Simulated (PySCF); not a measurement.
Computed NMR parameters against published values

Atom-mapped SMILES (the numbers label the heavy atoms): `[CH3:1][CH2:2][CH2:3][N+:4](=[O:5])[O-:6]`. Each H is labelled by its parent atom.

Method: NMR shieldings at B3LYP/pcSseg-2/GIAO, coordinates at the PBE0-D3(BJ)/def2-SVP level, in PySCF 2.14 (a single conformation, rapidly exchanging positions averaged, non-relativistic Hamiltonian, gas phase).

Reference values: measured (solution, not stated per compound (mostly CDCl3 or CCl4); Pretsch, Buehlmann, Badertscher, Structure Determination of Organic Compounds, 4th ed. (2009)).
```
atoms  quantity  reference  computed  computed, scaled
   C3     δ ¹³C       77.4      80.8              75.3
   C2     δ ¹³C       21.2      24.5              21.4
   C1     δ ¹³C       10.8      13.0              10.5
H(C3)      δ ¹H       4.28      4.12              4.05
H(C2)      δ ¹H       2.01      1.97              1.97
H(C1)      δ ¹H       1.03      0.95              0.98
```

Computed shifts are σ(ref) − σ with the named reference compound (TMS for H and C) calculated as an isolated molecule at the same level. The measured values may be among those fitted. Scaled to experiment by linear calibration (H and C: mostly CDCl3 data, vs TMS): ¹³C (scatter 2.4 ppm rms); ¹H (scatter 0.18 ppm rms). Occasional misses reach two or three times the rms, and more in compound classes unlike the fitted ones.

(1) How far are the unscaled ¹³C shifts from the references?

(2) How far are the unscaled ¹H shifts from the references?

## Answers

(1) Mean signed difference +2.97 ppm, mean absolute 2.97 ppm over 3 comparisons; the largest is +3.4 ppm at C3 (sp3 CH2 bonded to N).

(2) Mean signed difference -0.09 ppm, mean absolute 0.09 ppm over 3 comparisons; the largest is -0.16 ppm at H(C3) (hydrogen on an sp3 CH2 bonded to N).

The B3LYP/pcSseg-2 NMR shielding run behind this (13 atoms in its input) took 32 s (wall time) on one thread of Intel Xeon 6975P-C, with a peak memory of 1.3 GiB. The host was shared with other jobs.
